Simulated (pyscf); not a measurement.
**Proton transfer: CH₃⁻ + H₂C=CH₂ -> CH₄ + HC⁻=CH₂**

Gas phase, singlet surface, charge -1. Bonds broken: C5–H7. Bonds formed: C1–H7. Single points on ωB97X-D3(BJ)/def2-SVPD structures (PySCF, gas phase). MP2 and CC: frozen core, UHF for open shells. ΔMP2 is the change of the MP2 total energy from the triple- to the quadruple-zeta basis.

Transition state (Å):

```xyz
10

C     -1.5692    -1.4596     0.3831
H     -0.9296    -1.8776     1.1922
H     -1.8246    -2.3093    -0.2899
H     -2.5210    -1.1377     0.8618
C     -0.2594     0.7074    -1.0548
C      0.0750     1.7912    -0.3335
H     -0.8891    -0.3573    -0.4150
H      0.0125     0.7733    -2.1311
H      0.5766     2.6922    -0.7298
H     -0.1510     1.8272     0.7463
```

One imaginary mode, 1401i cm⁻¹; descent along it reached the two sides named, in the forms told below.

```json
[
 {"bond": "C5–H7", "change": "breaks", "reactant side (Å)": "1.117", "saddle": "1.393", "product side": "2.398"},
 {"bond": "C1–H7", "change": "forms", "reactant side (Å)": "2.374", "saddle": "1.521", "product side": "1.109"}
]
```

Electronic energies relative to the separated reactants (kcal/mol). These basis sets have no diffuse p functions on carbon, which leaves free CH₃⁻ too high in energy. All reaction energies therefore come out too negative and the barriers from separated reactants too low, by amounts that can exceed the small barrier itself; the step from triple to quadruple zeta doesn't mend this:

| level | barrier | reaction energy | reverse barrier |
|---|---|---|---|
| ωB97X-D3(BJ)/def2-TZVPD | 0.7 | -11.9 | 12.5 |
| PBE/def2-TZVPD | -5.3 | -11.3 | 6.0 |
| r²SCAN/def2-TZVPD | -3.3 | -11.9 | 8.6 |
| B3LYP-D3(BJ)/def2-TZVPD | -1.4 | -11.2 | 9.8 |
| PBE0-D3(BJ)/def2-TZVPD | -3.5 | -11.6 | 8.1 |
| M06-2X/def2-TZVPD | -0.3 | -11.9 | 11.6 |
| ωB97M-D3(BJ)/def2-TZVPD | 0.9 | -11.6 | 12.5 |
| HF/def2-TZVPD | 11.0 | -12.9 | 23.9 |
| MP2/def2-QZVPPD | 0.9 | -10.9 | 11.8 |
| CCSD/def2-TZVPPD | 3.2 | -11.4 | 14.7 |
| CCSD(T)/def2-TZVPPD | 1.3 | -11.5 | 12.8 |
| CCSD(T)/def2-TZVPPD + ΔMP2(QZVPPD) | 1.7 | -11.3 | 13.0 |

With CCSD(T)/def2-TZVPPD + ΔMP2(QZVPPD) energies and thermal terms (ideal gas, 1 atm, RRHO with modes under 100 cm⁻¹ raised to 100, one conformer, R ln 2 for rigid chiral ones), in kcal/mol:

```json
[
 {"T (K)": "298", "ΔH‡": "-1.0", "ΔG‡": "6.3", "ΔH": "-10.9", "ΔG": "-11.0"},
 {"T (K)": "600", "ΔH‡": "-0.2", "ΔG‡": "13.4", "ΔH": "-11.1", "ΔG": "-11.1"},
 {"T (K)": "900", "ΔH‡": "0.7", "ΔG‡": "20.0", "ΔH": "-11.2", "ΔG": "-11.1"},
 {"T (K)": "1200", "ΔH‡": "1.7", "ΔG‡": "26.3", "ΔH": "-11.3", "ΔG": "-11.0"}
]
```

On the reactant side the descent ends in a complex, 7.4 kcal/mol under the separated species and 8.1 kcal/mol under the saddle at ωB97X-D3(BJ)/def2-TZVPD. On the product side the descent ends in a complex, 4.3 kcal/mol under the separated species and 16.8 kcal/mol under the saddle at ωB97X-D3(BJ)/def2-TZVPD. At PBE, r²SCAN, B3LYP-D3(BJ), PBE0-D3(BJ), M06-2X the saddle lies under the separated reactants, which may owe to the missing diffuse functions; the complex was located at ωB97X-D3(BJ) alone. One saddle was located; it need not be the lowest between these sides. The angle at the transferred H is 176°. For the separated species the CCSD(T) − MP2 part came from the unnamed code, without density fitting; for the saddle CCSD(T) was run with density fitting.
